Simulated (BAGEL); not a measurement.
# One shape, several levels: CH2N (SMILES [CH]=N)

We compute a comparison of 3 runs (UHF/3-21G, UHF/6-31G*, CASPT2(11,10)/6-31G*) of CH2N. 

The results are computed with BAGEL 1.2.2.

5 further runs of the same task are left out: 4 that didn't finish, 1 set aside as unsound or not needed.

## (1) The system as given

CH2N: 4 atoms, total charge 0, spin state doublet. As SMILES, `[CH]=N`. The C1–N2 distance was set to 2.177 Å, away from the relaxed value. At this shape a bond of the SMILES string is far longer than usual.

Bond lengths: C1–H3 1.081 Å, N2–H4 1.023 Å. A long bond or contact: C1–N2 2.177 Å.

## (2) A single-point energy at UHF/3-21G (density fitting with qzvpp-jkfit) (run 1)

Input file input.json:

```json
{ "bagel" : [

{
  "title" : "molecule",
  "basis" : "3-21g",
  "df_basis" : "qzvpp-jkfit",
  "angstrom" : true,
  "geometry" : [
    { "atom" : "C", "xyz" : [    0.495522,   -0.903926,    1.203398 ] },
    { "atom" : "N", "xyz" : [    0.247250,    0.607200,   -0.344340 ] },
    { "atom" : "H", "xyz" : [   -0.031068,   -1.778736,    1.557428 ] },
    { "atom" : "H", "xyz" : [   -0.491010,    0.732250,   -1.040720 ] }
  ]
},
{ "title" : "uhf", "nopen" : 1 },
{ "title" : "print", "file" : "orbitals.molden", "orbitals" : true }

]}
```

Run with:

```
BAGEL_NUM_THREADS=1 BAGEL input.json > input.out
```

Output:

```text
* using 1 threads per process

  ===============================================================
  ===============================================================

  *** Geometry ***

  { "atom" : "C", "xyz" : [      0.936401,     -1.708173,      2.274093 ] },
  { "atom" : "N", "xyz" : [      0.467235,      1.147442,     -0.650708 ] },
  { "atom" : "H", "xyz" : [     -0.058710,     -3.361324,      2.943112 ] },
  { "atom" : "H", "xyz" : [     -0.927874,      1.383752,     -1.966676 ] },

  Number of auxiliary basis functions:      188

  Since a DF basis is specified, we compute 2- and 3-index integrals:
    o Being stored without compression. Storage requirement is 0.001 GB

  Number of basis functions:       22
  Number of electrons      :       15

    * METHOD: MOLECULE                             0.02

  *** Open-shell HF ***

  === Nuclear Repulsion ===
    19.1999097527

      * DIIS with orbital gradients will be used.

  === UHF iteration (3-21g) ===
      0        -92.05486626          0.17472533           0.00
      1        -89.55702834          0.37770756           0.00
      2        -84.80751892          0.43276349           0.00
      3        -90.89779203          0.30130074           0.00
      4        -91.07126634          0.29097038           0.00
      5        -91.26534581          0.24924107           0.00
      6        -92.01515384          0.14513540           0.00
      7        -92.47157606          0.05085229           0.00
      8        -92.58902678          0.01413899           0.00
      9        -92.61755416          0.01180377           0.00
     10        -92.64063032          0.00940349           0.00
     11        -92.65796202          0.00707999           0.00
     12        -92.66291911          0.00458467           0.00
     13        -92.66838943          0.00243034           0.00
     14        -92.66878657          0.00163127           0.00
     15        -92.66922577          0.00067587           0.00
[... 26 lines of this table left out ...]
     42        -92.66934273          0.00000020           0.00
     43        -92.66934273          0.00000015           0.00
     44        -92.66934273          0.00000009           0.00
     45        -92.66934273          0.00000005           0.00
     46        -92.66934273          0.00000003           0.00
     47        -92.66934273          0.00000002           0.00
     48        -92.66934273          0.00000001           0.00
     49        -92.66934273          0.00000001           0.00
    * SCF iteration converged.

    * S^2 (UHF) is 2.1171

    * Permanent dipole moment:
           (    0.695523,     0.340248,     0.251361) a.u.

    * METHOD: UHF                                  0.12

    * METHOD: PRINT                                0.00

  ===============================================================
```

Wall time 0.3 s (1 thread of Arm Neoverse V2, shared host).

## (3) A single-point energy at UHF/6-31G(d) (density fitting with qzvpp-jkfit, spherical functions) (run 2)

Input file input.json:

```json
{ "bagel" : [

{
  "title" : "molecule",
  "basis" : "6-31gs.json",
  "df_basis" : "qzvpp-jkfit",
  "angstrom" : true,
  "geometry" : [
    { "atom" : "C", "xyz" : [       0.495522,      -0.903926,       1.203398 ] },
    { "atom" : "N", "xyz" : [       0.247250,       0.607200,      -0.344340 ] },
    { "atom" : "H", "xyz" : [      -0.031068,      -1.778736,       1.557428 ] },
    { "atom" : "H", "xyz" : [      -0.491010,       0.732250,      -1.040720 ] }
  ]
},

{
  "title" : "uhf",
  "nopen" : 1
},

{
  "title" : "print",
  "file" : "orbitals.molden",
  "orbitals" : true
}

]}
```

The basis set 6-31G* is read from a file made from the Basis Set Exchange's data (not shown).

Run with:

```
BAGEL_NUM_THREADS=1 BAGEL input.json > input.out
```

Output:

```text
* using 1 threads per process

  ===============================================================
  ===============================================================

  *** Geometry ***

  { "atom" : "C", "xyz" : [      0.936401,     -1.708173,      2.274093 ] },
  { "atom" : "N", "xyz" : [      0.467235,      1.147442,     -0.650708 ] },
  { "atom" : "H", "xyz" : [     -0.058710,     -3.361324,      2.943112 ] },
  { "atom" : "H", "xyz" : [     -0.927874,      1.383752,     -1.966676 ] },

  Number of auxiliary basis functions:      188

  Since a DF basis is specified, we compute 2- and 3-index integrals:
    o Being stored without compression. Storage requirement is 0.002 GB

  Number of basis functions:       32
  Number of electrons      :       15

    * METHOD: MOLECULE                             0.02

  *** Open-shell HF ***

  === Nuclear Repulsion ===
    19.1999097527

      * DIIS with orbital gradients will be used.

  === UHF iteration (6-31gs.json) ===
      0        -92.40690541          0.13531851           0.00
      1        -89.43775266          0.27312313           0.00
      2        -84.48718573          0.30228821           0.00
      3        -91.15404447          0.21382064           0.00
      4        -91.36782722          0.20497123           0.00
      5        -91.63274494          0.17833264           0.00
      6        -92.39901607          0.11276570           0.00
      7        -92.87563265          0.06121626           0.00
      8        -93.05460513          0.02635542           0.00
      9        -93.09253022          0.01588703           0.00
     10        -93.12592245          0.00892164           0.00
     11        -93.14605886          0.00744834           0.00
     12        -93.17318119          0.00475882           0.00
     13        -93.17708979          0.00364713           0.00
     14        -93.18232064          0.00184621           0.00
     15        -93.18349352          0.00077766           0.00
[... 37 lines of this table left out ...]
     53        -93.18363181          0.00000002           0.00
     54        -93.18363181          0.00000002           0.00
     55        -93.18363181          0.00000002           0.00
     56        -93.18363181          0.00000001           0.00
     57        -93.18363181          0.00000001           0.00
     58        -93.18363181          0.00000001           0.00
     59        -93.18363181          0.00000001           0.00
     60        -93.18363181          0.00000001           0.00
    * SCF iteration converged.

    * S^2 (UHF) is 2.1361

    * Permanent dipole moment:
           (    0.643926,     0.373276,     0.180628) a.u.

    * METHOD: UHF                                  0.20

    * METHOD: PRINT                                0.00

  ===============================================================
```

It took 0.38 s on 1 thread of Arm Neoverse V2, shared host.

## (4) The energy at CASPT2(11,10)/6-31G(d) (density fitting with qzvpp-jkfit, spherical functions) (run 3)

Input file input.json:

```json
{ "bagel" : [

{
  "title" : "molecule",
  "basis" : "6-31gs.json",
  "df_basis" : "qzvpp-jkfit",
  "angstrom" : "true",
  "geometry" : [
    { "atom" : "C", "xyz" : [    0.495522,   -0.903926,    1.203398 ] },
    { "atom" : "N", "xyz" : [    0.247250,    0.607200,   -0.344340 ] },
    { "atom" : "H", "xyz" : [   -0.031068,   -1.778736,    1.557428 ] },
    { "atom" : "H", "xyz" : [   -0.491010,    0.732250,   -1.040720 ] }
  ]
},
{
  "title" : "hf",
  "charge" : 1
},
{
  "title" : "casscf",
  "nstate" : 1,
  "nact" : 10,
  "nclosed" : 2,
  "nspin" : 1,
  "maxiter" : 200,
  "natocc" : "true"
},
{
  "title" : "print",
  "file" : "orbitals.molden",
  "orbitals" : "true"
},
{
  "title" : "smith",
  "method" : "caspt2",
  "ms" : "true",
  "xms" : "true",
  "sssr" : "true",
  "shift" : 0.0,
  "ncore" : 2
}

]}
```

The basis set 6-31G* is read from a file made from the Basis Set Exchange's data (not shown).

Run with:

```
BAGEL_NUM_THREADS=1 BAGEL input.json > input.out
```

Output:

```text
* using 1 threads per process

  ===============================================================
  ===============================================================

  *** Geometry ***

  { "atom" : "C", "xyz" : [      0.936401,     -1.708173,      2.274093 ] },
  { "atom" : "N", "xyz" : [      0.467235,      1.147442,     -0.650708 ] },
  { "atom" : "H", "xyz" : [     -0.058710,     -3.361324,      2.943112 ] },
  { "atom" : "H", "xyz" : [     -0.927874,      1.383752,     -1.966676 ] },

  Number of auxiliary basis functions:      188

  Since a DF basis is specified, we compute 2- and 3-index integrals:
    o Being stored without compression. Storage requirement is 0.002 GB

  Number of basis functions:       32
  Number of electrons      :       15

    * METHOD: MOLECULE                             0.02

  *** RHF ***

  === Nuclear Repulsion ===
    19.1999097527

      * DIIS with orbital gradients will be used.

[... 6 lines left out ...]
    * SCF iteration converged.
[... 1 line left out ...]
    * Permanent dipole moment:
[... 22 lines left out ...]
    * Second-order optimization converged. *
[... 99 lines left out ...]
     * ci vector, state   0, <S^2> = 0.7500
[... 16 lines left out ...]
       222a2..2..    -0.0632417773
       222a.b2a..    -0.0612432346
       222.baa2..     0.0610695694
       222a..22..     0.0556801604
       222b2a.a..    -0.0530887546

    * METHOD: CASSCF                              41.36

    * METHOD: PRINT                                0.00

  === SMITH program ===

    * freezing 2 orbitals

    * Approximate memory requirement for SMITH calulation per MPI process:
      o Storage requirement for T-amplitude, lambda, and residual is 0.00 GB
      o Storage requirement for MO integrals is 0.00 GB
    * Calculating and saving rdm4f

    * Zeroth order energy : state  0       -5.7293442807

    * CASPT2 iteration is performed using redundant basis

      ---- iteration ----

        0    -0.14673503     0.00843295      0.17
        1    -0.14776211     0.00101356      0.18
        2    -0.14778547     0.00013091      0.17
        3    -0.14778584     0.00001721      0.18
        4    -0.14778585     0.00000293      0.17
        5    -0.14778585     0.00000041      0.18

      -------------------

    * CASPT2 energy : state  0      -93.4408423290
        reference weight              0.9503823347

    * METHOD: SMITH                               12.83

  ===============================================================
```

It took 55 s on 1 thread of Arm Neoverse V2, shared host; peak memory 6.1 GiB.

## (5) The series

```tsv
run	level	iteration cap	active rule	energy (Eh)	dipole moment (D)	⟨S²⟩	wall time
1	UHF/3-21G (density fitting with qzvpp-jkfit)	–	–	-92.669343	2.07	2.117	0.3 s
2	UHF/6-31G* (density fitting with qzvpp-jkfit, spherical functions)	–	–	-93.183632	1.95	2.136	0.38 s
3	CASPT2(11,10)/6-31G* (density fitting with qzvpp-jkfit, spherical functions)	200	valence	-93.440842	–	–	55 s
```

## (6) Outcome

```
           quantity         value
run 3: total energy  -93.44084 Eh
```

**Reading.** Spin contamination of the reference: run 2 ⟨S²⟩ = 2.14, run 1 ⟨S²⟩ = 2.12. Where it is this large, the reference is a mixture of spin states, and values that rest on it are in doubt. All runs together took 55 s, the longest 55 s.
